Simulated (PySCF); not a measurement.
# CH7AlSi (SMILES [CH3][AlH][SiH3]) at 4 levels

Aim: a comparison of 4 runs (HF/def2-SVP, B3LYP/6-31G, CAM-B3LYP/6-31G**, B3LYP/def2-SVPD) of CH7AlSi. The job is set up through a Python script.

The calculation is run with PySCF 2.14.0.

1 further run of the same task is left out (set aside as unsound or not needed).

## 1. The structure to begin with

CH7AlSi: 10 atoms, total charge 0, spin state singlet. SMILES: `[CH3][AlH][SiH3]`. The coordinates come from a PBE0-D4/def2-TZVP relaxation.

Bond lengths: C1–Al2 1.953 Å, Al2–Si3 2.461 Å, C1–H4 1.096 Å, C1–H5 1.092 Å, C1–H6 1.096 Å, Al2–H7 1.593 Å, Si3–H8 1.494 Å, Si3–H9 1.494 Å, Si3–H10 1.490 Å. Some angles: C1–Al2–Si3 120.6°, C1–Al2–H7 118.9°, Si3–Al2–H7 120.4°, Al2–C1–H4 110.5°, Al2–C1–H5 113.7°, Al2–C1–H6 110.2°, Al2–Si3–H8 110.9°, Al2–Si3–H9 110.7°, Al2–Si3–H10 114.1°, H4–C1–H5 108.0°.

## 2. Energy and gradient at HF/def2-SVP (run 1)

Input file input.py:

```python
# [CH3][AlH][SiH3]
from pyscf import gto, scf

system = gto.M(
    atom=[
    ('C', (-1.428400, 0.967200, -0.792400)),
    ('Al', (0.409100, 0.309500, -0.720900)),
    ('Si', (1.161700, -1.107300, 1.145400)),
    ('H', (-1.909200, 0.659300, -1.727500)),
    ('H', (-2.050600, 0.624100, 0.036600)),
    ('H', (-1.438000, 2.063000, -0.790400)),
    ('H', (1.416900, 0.709200, -1.887700)),
    ('H', (0.334900, -2.347600, 1.241000)),
    ('H', (1.000200, -0.395000, 2.448500)),
    ('H', (2.586600, -1.533600, 1.050400)),
],
    charge=0,
    verbose=3,
    max_memory=1860,
    basis='def2-svp',
)

mf = scf.RHF(system)
mf.conv_tol = 1e-10
mf.kernel()
if not mf.converged:
    mf = mf.newton().run(mf.mo_coeff, mf.mo_occ)

etot = mf.e_tot
print('E = %.10f Eh' % etot)
grad = mf.nuc_grad_method().kernel()
mf.analyze()
```

On the command line:

```
OMP_NUM_THREADS=1 python input.py
```

Standard output:

```text
converged SCF energy = -572.582283918492
[... 14 lines left out ...]
MO #5   energy= -4.88368625409889  occ= 2
[... 9 lines left out ...]
MO #15  energy= -0.544065678368492 occ= 2
[... 9 lines left out ...]
MO #25  energy= 0.191935284415958  occ= 0
[... 9 lines left out ...]
MO #35  energy= 0.495739807906987  occ= 0
[... 9 lines left out ...]
MO #45  energy= 0.736795209758999  occ= 0
[... 9 lines left out ...]
MO #55  energy= 1.10496877521427   occ= 0
[... 9 lines left out ...]
MO #65  energy= 1.81403603508092   occ= 0
[... 9 lines left out ...]
MO #75  energy= 2.27324256860756   occ= 0
[... 9 lines left out ...]
MO #85  energy= 3.2937294299249    occ= 0
[... 11 lines left out ...]
Dipole moment(X, Y, Z, Debye): -0.76594,  0.58471, -0.54330
```

Wall time 4.2 s (1 thread of Arm Neoverse V2, shared host); peak memory 0.17 GiB.

## 3. Energy and forces at B3LYP/6-31G (run 2)

Input file job.py:

```python
import pyscf.grad
from pyscf import gto, dft

mol = gto.M(
    atom='''
C       -1.428400       0.967200      -0.792400
Al       0.409100       0.309500      -0.720900
Si       1.161700      -1.107300       1.145400
H       -1.909200       0.659300      -1.727500
H       -2.050600       0.624100       0.036600
H       -1.438000       2.063000      -0.790400
H        1.416900       0.709200      -1.887700
H        0.334900      -2.347600       1.241000
H        1.000200      -0.395000       2.448500
H        2.586600      -1.533600       1.050400
''',
    basis='6-31g',
    verbose=3,
    max_memory=1860,
    charge=0,
    spin=0,
)

mf = dft.RKS(mol)
mf.xc = 'b3lyp'
mf.conv_tol = 1e-10
mf.grids.level = 5
mf.kernel()
if not mf.converged:
    mf = mf.newton().run(mf.mo_coeff, mf.mo_occ)

e_final = mf.e_tot
print('E = %.10f Eh' % e_final)
grad = mf.Gradients().kernel()
dip = mf.dip_moment()
pop, q = mf.mulliken_pop()
```

On the command line:

```
OMP_NUM_THREADS=1 python job.py
```

Standard output:

```text
converged SCF energy = -574.186840449295
E = -574.1868404493 Eh
--------------- RKS gradients ---------------
         x                y                z
0 C     0.0050638992    -0.0019513162     0.0004402828
1 Al    -0.0034441376     0.0029859332    -0.0027907223
2 Si     0.0008987467    -0.0029714701     0.0042432422
3 H     0.0013163820     0.0007641845     0.0022141419
4 H     0.0010487166     0.0007149076    -0.0015756291
5 H     0.0002388445    -0.0027681313    -0.0000732131
6 H    -0.0030629465    -0.0012082258     0.0035482439
7 H     0.0027600358     0.0048098503    -0.0007907574
8 H     0.0003544298    -0.0021790025    -0.0051557614
9 H    -0.0051745099     0.0018028152    -0.0000606000
----------------------------------------------
Dipole moment(X, Y, Z, Debye): -0.89402,  0.59869, -0.48573
 ** Mulliken pop  **
pop of  0 C 1s            1.99666
pop of  0 C 2s            0.64993
pop of  0 C 3s            0.75000
pop of  0 C 2px           0.73099
pop of  0 C 2py           0.69415
pop of  0 C 2pz           0.69636
pop of  0 C 3px           0.49999
pop of  0 C 3py           0.40093
pop of  0 C 3pz           0.37108
pop of  1 Al 1s           1.99976
pop of  1 Al 2s           1.99692
pop of  1 Al 3s           0.93943
pop of  1 Al 4s           0.12562
pop of  1 Al 2px          1.98896
pop of  1 Al 2py          1.98580
pop of  1 Al 2pz          1.98759
pop of  1 Al 3px          0.48935
pop of  1 Al 3py          0.22450
pop of  1 Al 3pz          0.45098
pop of  1 Al 4px          0.04337
pop of  1 Al 4py          0.02366
pop of  1 Al 4pz          0.06064
pop of  2 Si 1s           1.99969
pop of  2 Si 2s           1.99656
pop of  2 Si 3s           1.02174
pop of  2 Si 4s           0.38369
pop of  2 Si 2px          1.98775
pop of  2 Si 2py          1.98775
pop of  2 Si 2pz          1.98779
pop of  2 Si 3px          0.66722
pop of  2 Si 3py          0.68022
pop of  2 Si 3pz          0.69972
pop of  2 Si 4px          0.11600
pop of  2 Si 4py          0.18051
pop of  2 Si 4pz          0.22007
pop of  3 H 1s            0.52212
pop of  3 H 2s            0.31023
pop of  4 H 1s            0.52535
pop of  4 H 2s            0.31089
pop of  5 H 1s            0.52196
pop of  5 H 2s            0.31082
pop of  6 H 1s            0.49743
pop of  6 H 2s            0.67434
pop of  7 H 1s            0.50742
pop of  7 H 2s            0.58853
pop of  8 H 1s            0.50739
pop of  8 H 2s            0.58861
pop of  9 H 1s            0.50810
pop of  9 H 2s            0.59146
 ** Mulliken atomic charges  **
charge of    0C =     -0.79009
charge of    1Al =      0.68343
charge of    2Si =      0.07129
charge of    3H =      0.16765
charge of    4H =      0.16377
charge of    5H =      0.16723
charge of    6H =     -0.17177
charge of    7H =     -0.09595
charge of    8H =     -0.09599
charge of    9H =     -0.09956
```

It took 15 s on 1 thread of Arm Neoverse V2, shared host; peak memory 0.52 GiB.

Run 3 isn't shown in full; the table further down has it.

## 4. Energy and forces at B3LYP/def2-SVPD (run 4)

Input file calc.py:

```python
# [CH3][AlH][SiH3]
from pyscf import gto, dft

mol = gto.M(
    atom='''
C     -2.699285     1.827743    -1.497419
Al     0.773087     0.584870    -1.362304
Si     2.195295    -2.092494     2.164492
H     -3.607865     1.245896    -3.264502
H     -3.875072     1.179378     0.069164
H     -2.717426     3.898505    -1.493640
H      2.677553     1.340194    -3.567236
H      0.632869    -4.436321     2.345150
H      1.890104    -0.746442     4.626994
H      4.887966    -2.898084     1.984968
''',
    basis='def2-svpd',
    max_memory=1860,
    verbose=3,
    charge=0,
    unit='bohr',
    spin=0,
)

mf = dft.RKS(mol)
mf.xc = 'b3lyp'
mf.grids.level = 5
mf.conv_tol = 1e-10
mf.kernel()
if not mf.converged:
    mf = mf.newton().run(mf.mo_coeff, mf.mo_occ)

etot = mf.e_tot
print(f'total energy: {etot:.8f} hartree')
grad = mf.nuc_grad_method().kernel()
dip = mf.dip_moment()
pop, q = mf.mulliken_pop()
```

On the command line:

```
OMP_NUM_THREADS=1 python calc.py
```

Standard output:

```text
converged SCF energy = -574.076341396564
total energy: -574.07634140 hartree
[... 8 lines left out ...]
Dipole moment(X, Y, Z, Debye): -0.74806,  0.48682, -0.39273
[... 135 lines left out ...]
charge of    9H =      0.21323
```

It took 46 s on 1 thread of Arm Neoverse V2, shared host; peak memory 1.3 GiB.

## 5. The series

```
run                                    level  integration grid  energy (Eh)  dipole moment (D)  HOMO energy (eV)  LUMO energy (eV)  wall time
  1                              HF/def2-SVP                 –  -572.582284               1.11             -9.91              1.07      4.2 s
  2                              B3LYP/6-31G                 5  -574.186840               1.18             -7.14             -1.81       15 s
  3  CAM-B3LYP/6-31G** (spherical functions)                 5  -574.166379               1.13             -8.48             -0.63       43 s
  4                          B3LYP/def2-SVPD                 5  -574.076341               0.98             -7.18             -1.92       46 s
```

## 6. Summary of results

```
                       quantity          value
            run 4: total energy  -574.07634 Eh
           run 4: dipole moment         0.98 D
             run 4: HOMO energy       -7.18 eV
             run 4: LUMO energy       -1.92 eV
           run 4: HOMO–LUMO gap        5.26 eV
run 4: largest force on an atom     0.288 eV/Å
```

In words: The dipole moment (its size) runs from 0.98 D (B3LYP/def2-SVPD) to 1.18 D (B3LYP/6-31G). The HOMO–LUMO gap runs from 5.26 eV (B3LYP/def2-SVPD) to 10.99 eV (HF/def2-SVP). The two ends differ in method and basis. Totals of different functionals can't be ranked against each other. All runs together took 1.8 min, the longest 46 s.
